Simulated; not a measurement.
**H4O2Si: composite energy at a relaxed geometry from a Python script**

A script is to give a composite energy at a relaxed geometry; the system is H4O2Si.

All numbers are computed with an electronic-structure code through its Python package. The levels of theory stand in the script.

## Step 1: The system

Bond lengths: O1–Si2 1.622 Å, Si2–O3 1.633 Å, O1–H4 0.952 Å, Si2–H5 1.486 Å, Si2–H6 1.485 Å, O3–H7 0.994 Å. Angles: O1–Si2–O3 105.0°, O1–Si2–H5 110.7°, O1–Si2–H6 110.1°, O3–Si2–H5 108.9°, O3–Si2–H6 110.1°, H5–Si2–H6 111.9°, Si2–O1–H4 111.9°, Si2–O3–H7 115.7°.

The script holds or builds the structure itself.

## Step 2: The script

run_composite.py

```python
'''A composite energy for H4O2Si: DFT geometry, MP2 basis limit, coupled-cluster correction.'''

import itertools

import dft as az
from ase import Atoms
from ase.data import atomic_numbers, covalent_radii
import numpy as np


def main() -> None:
    atoms = Atoms(['O', 'Si', 'O', 'H', 'H', 'H', 'H'], positions=[
        (-1.3544, -0.2124, 0.2622),
        (0.1112, 0.4382, 0.0191),
        (1.0853, -0.8271, -0.3227),
        (-1.7448, -0.52, -0.5497),
        (0.0897, 1.3578, -1.1486),
        (0.5771, 1.1216, 1.2529),
        (1.2972, -1.4262, 0.4411),
    ])
    molecule = az.Crystal.molecule_from_ase(atoms)

    calc = molecule.calculation().basis(gaussian='def2-SVP').functional('r2scan', dispersion='d3bj')
    symbols = [site.symbol for site in molecule.cartesian_sites]
    start = np.array([site.position_ang for site in molecule.cartesian_sites], dtype=float)
    summary = calc.relax(force_tolerance=0.01).run(threads=1).report
    end = np.array(summary['positions_ang'])
    # pairs closer than 1.2 times the sum of covalent radii, before or after
    radius = [covalent_radii[atomic_numbers[s]] for s in symbols]
    span = lambda where, i, j: np.linalg.norm(where[i] - where[j])
    bonded = [(i, j) for i, j in itertools.combinations(range(len(symbols)), 2) if min(span(start, i, j), span(end, i, j)) < 1.2 * (radius[i] + radius[j])]
    print('pair        before    after (A)')
    for i, j in bonded:
        print(f'{symbols[i]}{i}-{symbols[j]}{j}'.ljust(10), f'{span(start, i, j):8.4f} {span(end, i, j):8.4f}')
    for first, second in list(itertools.combinations(bonded, 2)):
        shared = set(first) & set(second)
        if shared and symbols[(j := shared.pop())] != 'H':
            i, k = sorted((set(first) | set(second)) - {j})
            u, v = end[i] - end[j], end[k] - end[j]
            angle = np.degrees(np.arccos(np.clip(u @ v / np.linalg.norm(u) / np.linalg.norm(v), -1, 1)))
            print(f'final angle {symbols[i]}{i}-{symbols[j]}{j}-{symbols[k]}{k}: {angle:.2f} deg')

    minimum = az.Crystal.molecule()
    for symbol, place in zip(symbols, end):
        minimum = minimum.atom(symbol, place.tolist())
    at_minimum = minimum.calculation()
    # MP2 extrapolated to the basis limit, plus the small-basis difference CCSD(T) - MP2
    level = lambda method, basis: at_minimum.basis(gaussian=basis).correlation(method).run(threads=1).report
    small, large, cluster = level('mp2', 'cc-pVDZ'), level('mp2', 'cc-pVTZ'), level('ccsd_t', 'cc-pVDZ')
    corr = lambda each: (each['free_energy_ev'] - each['reference_energy_ev']) / 27.211386246
    mp2_limit = (27 * corr(large) - 8 * corr(small)) / 19
    pieces = {'HF / cc-pVTZ': large['reference_energy_ev'] / 27.211386246, 'MP2 correlation, DZ-TZ limit': mp2_limit, 'CCSD(T) - MP2 / cc-pVDZ': corr(cluster) - corr(small)}
    for name, value in pieces.items():
        print(f'{name:32s} {value:14.6f} Ha')
    print(f'{"sum":32s} {sum(pieces.values()):14.6f} Ha')
    print('T1 diagnostic', round(cluster['correlation']['coupled_cluster']['t1_diagnostic'], 4))


if __name__ == '__main__':
    main()
```

## Step 3: The calls as engine input

The package turns the script's settings into the engine's input (first run):

```yaml
crystal:
  periodic: [false, false, false]
  atoms:
    - { symbol: O, position_ang: [-1.3544, -0.2124, 0.2622] }
    - { symbol: Si, position_ang: [0.1112, 0.4382, 0.0191] }
    - { symbol: O, position_ang: [1.0853, -0.8271, -0.3227] }
    - { symbol: H, position_ang: [-1.7448, -0.52, -0.5497] }
    - { symbol: H, position_ang: [0.0897, 1.3578, -1.1486] }
    - { symbol: H, position_ang: [0.5771, 1.1216, 1.2529] }
    - { symbol: H, position_ang: [1.2972, -1.4262, 0.4411] }
basis:
  gaussian:
    orbitals: def2-SVP
hamiltonian:
  xc: r2scan
  dispersion: d3bj
relax:
  f_tol: 0.01
```

## Step 4: Launch

Started as:

```bash
python run_composite.py
```

What it wrote:

```text
DeckWarning: the engine holds no damping parameters fitted to this dispersion correction and functional, so the run takes those fitted to r2scan beside the three-body term, which d3bj leaves out (hamiltonian.dispersion, under Limitations)
pair        before    after (A)
O0-Si1       1.6218   1.6630
O0-H3        0.9520   0.9646
Si1-O2       1.6330   1.6629
Si1-H4       1.4865   1.4871
Si1-H5       1.4854   1.4871
O2-H6        0.9936   0.9645
final angle Si1-O0-H3: 116.31 deg
final angle O0-Si1-O2: 113.36 deg
final angle O0-Si1-H4: 111.63 deg
final angle O0-Si1-H5: 103.88 deg
final angle O2-Si1-H4: 103.86 deg
final angle O2-Si1-H5: 111.65 deg
final angle Si1-O2-H6: 116.39 deg
final angle H4-Si1-H5: 112.72 deg
HF / cc-pVTZ                        -441.161458 Ha
MP2 correlation, DZ-TZ limit          -0.669683 Ha
CCSD(T) - MP2 / cc-pVDZ               -0.035342 Ha
sum                                 -441.866484 Ha
T1 diagnostic 0.012
```

(Warnings from the package without file and line.)

It took 23 s on 1 thread of Arm Neoverse V2, shared host; peak memory 0.29 GiB.

## Step 5: Path of the relaxation of run 0

Relaxation path:

| step | E - E(step 1) (eV) | largest force component (eV/Å) |
| --- | --- | --- |
| 1 | 0.0000 | 1.4726 |
| 2 | -0.1363 | 0.6417 |
| 3 | -0.1770 | 0.1663 |
| 4 | -0.1776 | 0.1190 |
| 5 | -0.1793 | 0.0235 |
| 6 | -0.1794 | 0.0208 |
| 7 | -0.1794 | 0.0025 |

Step 1 is the start.

Before: Bond lengths: O1–Si2 1.622 Å, Si2–O3 1.633 Å, O1–H4 0.952 Å, Si2–H5 1.486 Å, Si2–H6 1.485 Å, O3–H7 0.994 Å. Angles: O1–Si2–O3 105.0°, O1–Si2–H5 110.7°, O1–Si2–H6 110.1°, O3–Si2–H5 108.9°, O3–Si2–H6 110.1°, H5–Si2–H6 111.9°, Si2–O1–H4 111.9°, Si2–O3–H7 115.7°.

After: Bond lengths: O1–Si2 1.663 Å, Si2–O3 1.663 Å, O1–H4 0.965 Å, Si2–H5 1.487 Å, Si2–H6 1.487 Å, O3–H7 0.965 Å. Angles: O1–Si2–O3 113.4°, O1–Si2–H5 111.6°, O1–Si2–H6 103.9°, O3–Si2–H5 103.9°, O3–Si2–H6 111.6°, H5–Si2–H6 112.7°, Si2–O1–H4 116.3°, Si2–O3–H7 116.4°.

Run 0 is this relaxation; the runs after it count from 1.

## Step 6: The runs side by side

One row for each of the 3 runs:

```csv
run,basis,method,energy (eV),iterations in all,CPU time (s)
1,cc-pVDZ,mp2,-12015.2620,12,0.4
2,cc-pVTZ,mp2,-12021.3051,14,1.7
3,cc-pVDZ,ccsd_t,-12016.2237,18,1.5
```

## Step 7: What came out

| quantity | value |
| --- | --- |
| T1 diagnostic | 0.012 |
| composite energy | -441.866484 Ha |
| runs compared | 3 |

What this shows: All 3 runs converged (12 to 18 cycles). A T1 diagnostic under about 0.02 supports a single-reference treatment, as here. Run 0: After 6 moves the largest shift is 0.151 Å, of atom 4 (H). What to keep in mind:
- The sum leaves out core correlation, relativity, the Hartree-Fock basis error and zero-point energy; a DZ-TZ extrapolation is rough.
- Inner cores stay frozen, so this is valence correlation.
- For Al to Cl the sets with a tight d function, cc-pV(X+d)Z, are usual.
- An extrapolation from small basis sets is rough.
- A dispersion term here runs with damping parameters fitted for another variant or functional.
